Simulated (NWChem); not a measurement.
acetone (C3H6O); SMILES CC(C)=O

Program: NWChem. Structure relaxed at the PBE0/def2-SVP level. Level: PBE0/def2-SVP with SMD (1 M gas to 1 M solution), gas-phase geometry.

For solvent water:

```
Quantity                                     Value
-------------------------------------------  -----
cavity-dispersion-structure term (kcal/mol)    3.6
dipole in solution (D)                        4.04
```

### Question
What are these values for solvent n-hexane?

### Answer
| Item | Value |
|---|---|
| cavity-dispersion-structure term (kcal/mol) | -2.0 |
| dipole in solution (D) | 3.16 |
